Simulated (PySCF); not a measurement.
# PH3: NMR shifts at several levels of theory, part 2 of 2

PySCF 2.14.0. Atoms count from 0. Earlier steps stand in the parts before.

## Step 8: Shielding tensors: BP86/pcSseg-2

The job: settings as JSON, then the geometry in Å.

```
{"job": {"kind": "nmr", "xc": "BP86", "basis": "pcSseg-2", "pop": false}, "charge": 0, "multiplicity": 1}
P     -0.004502     0.003946     0.574250
H     -0.470318     1.098407    -0.217496
H      1.197197    -0.131833    -0.186705
H     -0.701907    -0.960970    -0.215769
```

With the program's defaults for keys left out, this is: GIAO BP86/pcSseg-2 NMR shielding, non-relativistic, gas phase.

The program printed:

```text
coarse grid: 3488 points
cycle   1  E = -343.1886838553  dE = -1.609e-01  |g| = 1.382e-01  |ddm| = 1.200e+00
cycle   2  E = -343.1897876765  dE = -1.104e-03  |g| = 1.074e-01  |ddm| = 2.898e-01
cycle   3  E = -343.1936032904  dE = -3.816e-03  |g| = 4.128e-02  |ddm| = 1.603e-01
cycle   4  E = -343.1939003337  dE = -2.970e-04  |g| = 4.091e-03  |ddm| = 3.240e-02
cycle   5  E = -343.1939049943  dE = -4.661e-06  |g| = 1.179e-03  |ddm| = 4.653e-03
final grid: 28048 points
cycle   6  E = -343.1998518462  dE = -1.143e-05  |g| = 1.885e-03  |ddm| = 1.131e-02
cycle   7  E = -343.1998521649  dE = -3.187e-07  |g| = 1.421e-03  |ddm| = 2.913e-03
cycle   8  E = -343.1998527432  dE = -5.783e-07  |g| = 1.412e-04  |ddm| = 1.301e-03
cycle   9  E = -343.1998527451  dE = -1.938e-09  |g| = 2.140e-05  |ddm| = 6.617e-05
cycle  10  E = -343.1998527452  dE = -5.718e-11  |g| = 9.494e-06  |ddm| = 2.478e-05
converged SCF energy = -343.1998527452

GIAO shielding tensors (ppm)
atom      isotropic    diamagn.    paramagn.     s11        s22        s33       span
  0 P      562.295     966.047    -403.752    518.431    584.215    584.240     65.810
  1 H       29.257      29.366      -0.109     25.324     26.324     36.123     10.798
  2 H       29.257      29.365      -0.107     25.324     26.324     36.124     10.799
  3 H       29.257      29.369      -0.111     25.325     26.324     36.123     10.799
```

It took 1.3 s on 1 thread, shared host.

In short: δ P0 -282.0, H1 1.98 ppm (means over like atoms).

## Step 9: Shielding tensors: OPBE/pcSseg-2

The job: settings as JSON, then the geometry in Å.

```
{"job": {"kind": "nmr", "xc": "OPBE", "basis": "pcSseg-2", "pop": false}, "charge": 0, "multiplicity": 1}
P     -0.004502     0.003946     0.574250
H     -0.470318     1.098407    -0.217496
H      1.197197    -0.131833    -0.186705
H     -0.701907    -0.960970    -0.215769
```

Method: GIAO OPBE/pcSseg-2 NMR shielding, non-relativistic, gas phase.

The program printed:

```text
coarse grid: 3488 points
cycle   1  E = -343.1172518267  dE = -1.631e-01  |g| = 1.282e-01  |ddm| = 1.250e+00
cycle   2  E = -343.1184991258  dE = -1.247e-03  |g| = 1.115e-01  |ddm| = 2.995e-01
cycle   3  E = -343.1228060050  dE = -4.307e-03  |g| = 2.945e-02  |ddm| = 1.557e-01
cycle   4  E = -343.1229468076  dE = -1.408e-04  |g| = 4.263e-03  |ddm| = 2.087e-02
cycle   5  E = -343.1229517024  dE = -4.895e-06  |g| = 1.248e-03  |ddm| = 4.689e-03
final grid: 28048 points
cycle   6  E = -343.1294518009  dE = -6.742e-05  |g| = 6.613e-03  |ddm| = 3.529e-02
cycle   7  E = -343.1294492451  dE =  2.556e-06  |g| = 7.336e-03  |ddm| = 1.498e-02
cycle   8  E = -343.1294654012  dE = -1.616e-05  |g| = 7.361e-04  |ddm| = 7.923e-03
cycle   9  E = -343.1294654877  dE = -8.646e-08  |g| = 2.174e-04  |ddm| = 5.850e-04
cycle  10  E = -343.1294655017  dE = -1.395e-08  |g| = 2.470e-05  |ddm| = 1.827e-04
cycle  11  E = -343.1294655019  dE = -2.303e-10  |g| = 1.604e-06  |ddm| = 2.992e-05
converged SCF energy = -343.1294655019

GIAO shielding tensors (ppm)
atom      isotropic    diamagn.    paramagn.     s11        s22        s33       span
  0 P      589.575     966.426    -376.851    545.489    611.608    611.628     66.139
  1 H       29.204      29.528      -0.325     25.179     26.211     36.220     11.040
  2 H       29.204      29.527      -0.322     25.180     26.212     36.221     11.041
  3 H       29.204      29.532      -0.328     25.180     26.212     36.220     11.040
```

Run time: 1.5 s. Hardware: 1 thread, shared host.

This run: δ P0 -277.1, H1 2.00 ppm (means over like atoms).

## Step 10: Nuclear shieldings: B97-D/pcSseg-2

The job: settings as JSON, then the geometry in Å.

```
{"job": {"kind": "nmr", "xc": "B97-D", "basis": "pcSseg-2", "pop": false}, "charge": 0, "multiplicity": 1}
P     -0.004502     0.003946     0.574250
H     -0.470318     1.098407    -0.217496
H      1.197197    -0.131833    -0.186705
H     -0.701907    -0.960970    -0.215769
```

Method: GIAO B97-D/pcSseg-2 NMR shielding, non-relativistic, gas phase.

The program printed:

```text
coarse grid: 3488 points
cycle   1  E = -343.1585389103  dE = -1.609e-01  |g| = 1.176e-01  |ddm| = 1.203e+00
cycle   2  E = -343.1595051129  dE = -9.662e-04  |g| = 1.157e-01  |ddm| = 3.042e-01
cycle   3  E = -343.1637884819  dE = -4.283e-03  |g| = 2.151e-02  |ddm| = 1.431e-01
cycle   4  E = -343.1638551786  dE = -6.670e-05  |g| = 4.777e-03  |ddm| = 1.562e-02
cycle   5  E = -343.1638618440  dE = -6.665e-06  |g| = 1.208e-03  |ddm| = 5.426e-03
final grid: 28048 points
cycle   6  E = -343.1673969821  dE = -2.555e-05  |g| = 4.360e-03  |ddm| = 1.466e-02
cycle   7  E = -343.1673976793  dE = -6.972e-07  |g| = 1.688e-03  |ddm| = 1.979e-03
cycle   8  E = -343.1673980116  dE = -3.323e-07  |g| = 3.248e-04  |ddm| = 1.009e-03
cycle   9  E = -343.1673980419  dE = -3.034e-08  |g| = 3.385e-05  |ddm| = 2.828e-04
cycle  10  E = -343.1673980421  dE = -2.257e-10  |g| = 2.742e-05  |ddm| = 6.888e-05
converged SCF energy = -343.1673980421

GIAO shielding tensors (ppm)
atom      isotropic    diamagn.    paramagn.     s11        s22        s33       span
  0 P      559.410     966.498    -407.088    519.506    579.354    579.369     59.862
  1 H       29.386      29.582      -0.196     25.534     26.558     36.066     10.532
  2 H       29.387      29.582      -0.194     25.535     26.558     36.068     10.533
  3 H       29.387      29.586      -0.199     25.535     26.558     36.068     10.532
```

Wall time 1.3 s (1 thread, shared host).

This run: δ P0 -264.8, H1 2.01 ppm (means over like atoms).

## Step 11: NMR shieldings: BHandHLYP/pcSseg-2

The job: settings as JSON, then the geometry in Å.

```
{"job": {"kind": "nmr", "xc": "BHandHLYP", "basis": "pcSseg-2", "pop": false}, "charge": 0, "multiplicity": 1}
P     -0.004502     0.003946     0.574250
H     -0.470318     1.098407    -0.217496
H      1.197197    -0.131833    -0.186705
H     -0.701907    -0.960970    -0.215769
```

Method: GIAO BHandHLYP/pcSseg-2 NMR shielding, non-relativistic, gas phase.

The program printed:

```text
coarse grid: 3488 points
cycle   1  E = -343.1467033407  dE = -2.273e-01  |g| = 1.086e-01  |ddm| = 1.170e+00
cycle   2  E = -343.1507548932  dE = -4.052e-03  |g| = 3.731e-02  |ddm| = 1.503e-01
cycle   3  E = -343.1511679994  dE = -4.131e-04  |g| = 1.222e-02  |ddm| = 4.527e-02
cycle   4  E = -343.1512152504  dE = -4.725e-05  |g| = 3.607e-03  |ddm| = 1.532e-02
cycle   5  E = -343.1512179527  dE = -2.702e-06  |g| = 3.035e-04  |ddm| = 3.517e-03
final grid: 28048 points
cycle   6  E = -343.1532761170  dE = -2.340e-06  |g| = 7.975e-04  |ddm| = 3.729e-03
cycle   7  E = -343.1532761702  dE = -5.325e-08  |g| = 3.675e-04  |ddm| = 7.220e-04
cycle   8  E = -343.1532761893  dE = -1.904e-08  |g| = 4.151e-05  |ddm| = 3.077e-04
cycle   9  E = -343.1532761897  dE = -4.724e-10  |g| = 5.344e-06  |ddm| = 4.993e-05
converged SCF energy = -343.1532761897

GIAO shielding tensors (ppm)
atom      isotropic    diamagn.    paramagn.     s11        s22        s33       span
  0 P      564.796     964.543    -399.747    530.737    581.817    581.835     51.098
  1 H       29.353      29.660      -0.307     25.436     26.379     36.243     10.806
  2 H       29.353      29.659      -0.305     25.437     26.379     36.244     10.807
  3 H       29.353      29.663      -0.309     25.437     26.379     36.244     10.807
```

It took 1 s on 1 thread, shared host.

Key values: δ P0 -261.2, H1 2.10 ppm (means over like atoms).

## Step 12: Shielding tensors: LC-wPBE/pcSseg-2

The job: settings as JSON, then the geometry in Å.

```
{"job": {"kind": "nmr", "xc": "LC-wPBE", "basis": "pcSseg-2", "pop": false}, "charge": 0, "multiplicity": 1}
P     -0.004502     0.003946     0.574250
H     -0.470318     1.098407    -0.217496
H      1.197197    -0.131833    -0.186705
H     -0.701907    -0.960970    -0.215769
```

Level: GIAO LC-wPBE/pcSseg-2 NMR shielding, non-relativistic, gas phase.

The program printed:

```text
coarse grid: 3488 points
cycle   1  E = -343.0421917165  dE = -2.750e-01  |g| = 1.490e-01  |ddm| = 1.188e+00
cycle   2  E = -343.0492493748  dE = -7.058e-03  |g| = 5.209e-02  |ddm| = 1.463e-01
cycle   3  E = -343.0498325963  dE = -5.832e-04  |g| = 1.020e-02  |ddm| = 3.827e-02
cycle   4  E = -343.0499227490  dE = -9.015e-05  |g| = 2.386e-03  |ddm| = 2.329e-02
cycle   5  E = -343.0499267470  dE = -3.998e-06  |g| = 6.796e-04  |ddm| = 5.434e-03
final grid: 28048 points
cycle   6  E = -343.0579165350  dE = -2.355e-05  |g| = 4.316e-03  |ddm| = 1.141e-02
cycle   7  E = -343.0579173574  dE = -8.224e-07  |g| = 2.085e-03  |ddm| = 1.806e-03
cycle   8  E = -343.0579176370  dE = -2.796e-07  |g| = 7.350e-05  |ddm| = 8.647e-04
cycle   9  E = -343.0579176412  dE = -4.150e-09  |g| = 2.201e-05  |ddm| = 1.730e-04
cycle  10  E = -343.0579176414  dE = -2.800e-10  |g| = 5.263e-06  |ddm| = 4.847e-05
converged SCF energy = -343.0579176414

GIAO shielding tensors (ppm)
atom      isotropic    diamagn.    paramagn.     s11        s22        s33       span
  0 P      575.985     965.257    -389.272    535.958    595.990    596.007     60.049
  1 H       29.216      29.519      -0.303     25.182     26.161     36.305     11.123
  2 H       29.217      29.518      -0.302     25.182     26.162     36.306     11.124
  3 H       29.217      29.523      -0.306     25.182     26.162     36.306     11.123
```

It took 1.6 s on 1 thread, shared host.

Key values: δ P0 -284.1, H1 2.10 ppm (means over like atoms).

## Step 13: Run by run: NMR shifts

Shifts (ppm), means over like atoms, with basis size and wall time:

| run | H1 | P0 | functions | time |
| --- | --- | --- | --- | --- |
| OPBE/pcSseg-1 | 2.04 | -262.0 | 39 | 0.6 s |
| B97-D/pcSseg-1 | 1.99 | -255.9 | 39 | 0.7 s |
| BHandHLYP/pcSseg-1 | 2.05 | -258.8 | 39 | 0.5 s |
| LC-wPBE/pcSseg-1 | 2.09 | -275.2 | 39 | 0.8 s |
| LDA/pcSseg-2 | 1.95 | -314.5 | 85 | 1.1 s |
| BLYP/pcSseg-2 | 1.95 | -275.6 | 85 | 1.4 s |
| BP86/pcSseg-2 | 1.98 | -282.0 | 85 | 1.3 s |
| OPBE/pcSseg-2 | 2.00 | -277.1 | 85 | 1.5 s |
| B97-D/pcSseg-2 | 2.01 | -264.8 | 85 | 1.3 s |
| BHandHLYP/pcSseg-2 | 2.10 | -261.2 | 85 | 1 s |
| LC-wPBE/pcSseg-2 | 2.10 | -284.1 | 85 | 1.6 s |

## Step 14: Results

The summary covers parts 1 to 2.

| quantity | value |
| --- | --- |
| 1H shifts against TMS (OPBE/pcSseg-1, means over atoms taken as alike) | 2.04 ppm |
| 31P shifts against H3PO4 (OPBE/pcSseg-1) | -262.0 ppm |
| range of the shift of P0 | -314.5 to -255.9 ppm |

What this shows: Single values in the summary come from the first run of each kind that ended normally (OPBE/pcSseg-1), which need not be the best level. At OPBE/pcSseg-1: The widest tensor belongs to P0: span 64 ppm, with a paramagnetic part of -380 ppm. Across the 11 runs the shift of P0 moves most, between -314.5 (LDA/pcSseg-2) and -255.9 ppm (B97-D/pcSseg-1). Most of that comes from the computed reference, not from the atom's own shielding.
